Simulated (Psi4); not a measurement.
# C2H6S2 (dimethyl disulfide) at B3LYP/6-31G(d) (Cartesian functions)

Aim: the vertical singlet–triplet gap of C2H6S2 (dimethyl disulfide) at B3LYP/6-31G* (Cartesian functions), from 2 runs. 

The calculation is run with Psi4 1.11.

### Step 1. The system as given

C2H6S2 has 10 atoms, charge 0, and is taken as a singlet. SMILES: `CSSC`. The coordinates come from a PBE0-D4/def2-TZVP relaxation. This is one conformer, not always the lowest.

Bond lengths: C1–S2 1.805 Å, S2–S3 2.027 Å, S3–C4 1.805 Å, C1–H5 1.090 Å, C1–H6 1.089 Å, C1–H7 1.093 Å, C4–H8 1.093 Å, C4–H9 1.090 Å, C4–H10 1.089 Å. Some angles: C1–S2–S3 103.4°, S2–S3–C4 103.4°, S2–C1–H5 111.3°, S2–C1–H6 110.5°, S2–C1–H7 106.2°, S3–C4–H8 106.2°, S3–C4–H9 111.3°, S3–C4–H10 110.6°, H5–C1–H6 110.3°, H5–C1–H7 109.0°.

### Step 2. Energy and gradient at B3LYP/6-31G(d) (Cartesian functions)

File c2h6s2.py:

```python
import psi4

psi4.set_memory(1600000000)
psi4.set_num_threads(1)
psi4.core.set_output_file('c2h6s2.out', False)

molecule = psi4.geometry("""
C
S 1 1.804968
S 2 2.027452 1 103.35867
C 3 1.804859 2 103.36621 1 86.05108
H 1 1.089851 2 111.31384 3 -64.95089
H 1 1.089237 5 110.32211 2 -123.11125
H 1 1.092538 6 109.38333 5 119.83002
H 4 1.092525 3 106.21137 2 176.61201
H 4 1.089903 8 108.94166 3 -120.00022
H 4 1.089247 9 110.32405 8 120.08877
symmetry c1
""")

options = {'puream': False, 'e_convergence': 1e-09, 'd_convergence': 1e-08, 'scf_type': 'pk', 'dft_radial_points': 99, 'dft_spherical_points': 590}
psi4.set_options(options)

e, wfn = psi4.gradient("b3lyp/6-31G*", molecule=molecule, return_wfn=True)
psi4.oeprop(wfn, "LOWDIN_CHARGES", "WIBERG_LOWDIN_INDICES", "MAYER_INDICES", title="B3LYP")
print('gradient / Eh bohr^-1')
print(e.np.round(6))
print(f'energy = {wfn.energy():.10f} Eh')
```

Launch:

```bash
python c2h6s2.py
```

c2h6s2.out:

```text
[...]
  Running in c1 symmetry.
[...]
  Nuclear repulsion =  223.208545354294785
[...]
  Multiplicity = 1
[...]
  Nalpha       = 25
  Nbeta        = 25
[...]
    Number of basis functions: 80
[...]
   @RKS iter   1:  -875.95522610993373   -1.78539e-01   8.69758e-03 ADIIS/DIIS
[...]
   @RKS iter  11:  -876.20574439986615   -9.09495e-13   8.31624e-09 DIIS
[...]
    Orbital Energies [Eh]
    ---------------------
    Doubly Occupied:
       1A    -88.889319     2A    -88.889308     3A    -10.213105
       4A    -10.213101     5A     -7.951887     6A     -7.951840
       7A     -5.917532     8A     -5.917317     9A     -5.912933
      10A     -5.912883    11A     -5.905829    12A     -5.905827
      13A     -0.829622    14A     -0.758463    15A     -0.677012
      16A     -0.583826    17A     -0.454471    18A     -0.439678
      19A     -0.438964    20A     -0.424301    21A     -0.401256
      22A     -0.360345    23A     -0.320113    24A     -0.241149
      25A     -0.235311
[...]
  @RKS Final Energy:  -876.20574439986615
   => Energetics <=
    Nuclear Repulsion Energy =            223.2085453542947846
    One-Electron Energy =               -1650.2715379509090781
    Two-Electron Energy =                 602.8702668482250147
    DFT Exchange-Correlation Energy =     -52.0130186514768909
    Empirical Dispersion Energy =           0.0000000000000000
    VV10 Nonlocal Energy =                  0.0000000000000000
    Total Energy =                       -876.2057443998661483
[...]
 Multipole Moments:
 ------------------------------------------------------------------------------------
     Multipole            Electronic (a.u.)      Nuclear  (a.u.)        Total (a.u.)
 ------------------------------------------------------------------------------------
 L = 1.  Multiply by 2.5417464519 to convert [e a0] to [Debye]
 Dipole X            :         -3.6360595            4.2369350            0.6008754
 Dipole Y            :          0.9007209           -1.0495484           -0.1488275
 Dipole Z            :          3.7906110           -4.4169881           -0.6263771
 Magnitude           :                                                    0.8806527
[...]
  -Total Gradient:
     Atom            X                  Y                   Z
    ------   -----------------  -----------------  -----------------
       1        0.000106448720    -0.000863143470     0.007851533894
       2        0.000731360578    -0.017956409030    -0.007942739564
       3        0.011843655534     0.014849488256    -0.005128284317
       4       -0.007479234661     0.002674057207    -0.000175914712
       5       -0.001416437282     0.000788424377     0.001998126287
       6        0.001279000602     0.000873204565     0.001976261816
       7        0.000109838754    -0.001523702456     0.001333481112
       8       -0.000949676056     0.001739346861    -0.000470573960
       9       -0.002014345157     0.000055485470     0.001556986461
      10       -0.002206836500    -0.000637689633    -0.001002750267
[...]
```

The script printed:

```text
gradient / Eh bohr^-1
[[ 1.0600e-04 -8.6300e-04  7.8520e-03]
 [ 7.3100e-04 -1.7956e-02 -7.9430e-03]
 [ 1.1844e-02  1.4849e-02 -5.1280e-03]
 [-7.4790e-03  2.6740e-03 -1.7600e-04]
 [-1.4160e-03  7.8800e-04  1.9980e-03]
 [ 1.2790e-03  8.7300e-04  1.9760e-03]
 [ 1.1000e-04 -1.5240e-03  1.3330e-03]
 [-9.5000e-04  1.7390e-03 -4.7100e-04]
 [-2.0140e-03  5.5000e-05  1.5570e-03]
 [-2.2070e-03 -6.3800e-04 -1.0030e-03]]
energy = -876.2057443999 Eh
```

Wall time 21 s (1 thread of Intel Xeon Platinum 8488C (Sapphire Rapids), shared host); peak memory 0.82 GiB.

### Step 3. The triplet, same level

File input.json:

```json
{
  "schema_name": "qcschema_input",
  "schema_version": 1,
  "molecule": {
    "schema_name": "qcschema_molecule",
    "schema_version": 2,
    "symbols": ["C", "S", "S", "C", "H", "H", "H", "H", "H", "H"],
    "geometry": [-1.98666907, 2.83799069, -0.59942113, 1.39915322, 2.56379143, -0.29082885, 1.82887694, -0.22620022, 2.29960772, 1.72947735, -3.07004906, 0.41933023, -2.80699919, 1.12476499, -1.39537377, -2.84611652, 3.26261215, 1.22208588, -2.32190649, 4.40778619, -1.89785195, 2.07076189, -4.63474229, 1.72229639, -0.11602918, -3.3223275, -0.45958139, 3.20610934, -3.04038036, -1.01440498],
    "molecular_charge": 0,
    "molecular_multiplicity": 3,
    "fix_symmetry": "c1",
    "fix_com": true,
    "fix_orientation": true
  },
  "driver": "gradient",
  "model": {
    "method": "b3lyp",
    "basis": "6-31G*"
  },
  "keywords": {
    "reference": "uks",
    "puream": false,
    "e_convergence": 1e-09,
    "d_convergence": 1e-08,
    "scf_type": "pk",
    "dft_radial_points": 99,
    "dft_spherical_points": 590,
    "maxiter": 200
  }
}
```

Launch:

```bash
psi4 --qcschema input.json -n 1 --memory 1600MB
```

stdout:

```text
[...]
  Running in c1 symmetry.
[...]
  Nuclear repulsion =  223.208565161918330
[...]
  Multiplicity = 3
[...]
  Nalpha       = 26
  Nbeta        = 24
[...]
    Number of basis functions: 80
[...]
   @UKS iter   1:  -875.79916605232756   -2.24781e-02   8.59790e-03 ADIIS/DIIS
[...]
   @UKS iter  15:  -876.04751122369180   -1.13687e-12   6.54168e-09 DIIS
[...]
   @S^2 Observed:                2.005751294E+00
[...]
  @UKS Final Energy:  -876.04751122369180
   => Energetics <=
    Nuclear Repulsion Energy =            223.2085651619183295
    One-Electron Energy =               -1650.1898760992528423
    Two-Electron Energy =                 602.9578124442014087
    DFT Exchange-Correlation Energy =     -52.0240127305587450
    Empirical Dispersion Energy =           0.0000000000000000
    VV10 Nonlocal Energy =                  0.0000000000000000
    Total Energy =                       -876.0475112236917994
[...]
 Multipole Moments:
 ------------------------------------------------------------------------------------
     Multipole            Electronic (a.u.)      Nuclear  (a.u.)        Total (a.u.)
 ------------------------------------------------------------------------------------
 L = 1.  Multiply by 2.5417464519 to convert [e a0] to [Debye]
 Dipole X            :        -48.0639518           47.2911521           -0.7727997
 Dipole Y            :        -34.3767241           33.8068223           -0.5699017
 Dipole Z            :        -29.7223950           29.2370867           -0.4853083
 Magnitude           :                                                    1.0758864
[...]
  -Total Gradient:
     Atom            X                  Y                   Z
    ------   -----------------  -----------------  -----------------
       1        0.005037481068     0.000283355586     0.020879889552
       2        0.006804610463    -0.116230669291     0.082359757312
       3       -0.034830777789     0.095534866201    -0.099977341898
       4        0.013955716683     0.013722802852    -0.008952170950
       5        0.004958552570     0.002884462538    -0.000317738966
       6       -0.001524688404     0.001381437211    -0.004059671890
       7        0.004696903128     0.001097491945    -0.000870331858
       8        0.000406888927     0.002687515511     0.004083225872
       9        0.002116038140     0.002342805046     0.004777798188
      10       -0.001624440055    -0.003706856775     0.002074222815
[...]
```

Run time: 32 s. Hardware: 1 thread of Intel Xeon Platinum 8488C (Sapphire Rapids), shared host; peak memory 0.81 GiB.

### Step 4. Summary of results

At B3LYP/6-31G* (Cartesian functions):

```
                                        quantity          value
                           singlet: total energy  -876.20574 Eh
                          singlet: dipole moment         2.24 D
                            singlet: HOMO energy       -6.40 eV
                            singlet: LUMO energy       -0.22 eV
                          singlet: HOMO–LUMO gap        6.19 eV
               singlet: largest force on an atom     1.012 eV/Å
                           triplet: total energy  -876.04751 Eh
                          triplet: dipole moment         2.73 D
     triplet: HOMO energy (highest over α and β)       -2.13 eV
                                   triplet: ⟨S²⟩          2.006
               triplet: largest force on an atom     7.334 eV/Å
vertical energy of the triplet above the singlet       4.306 eV
```

What this shows: At this shape the triplet lies 4.31 eV (99 kcal/mol) above the singlet. The largest force (singlet) is 1.01 eV/Å: the shape isn't a stationary point for this species at this level.
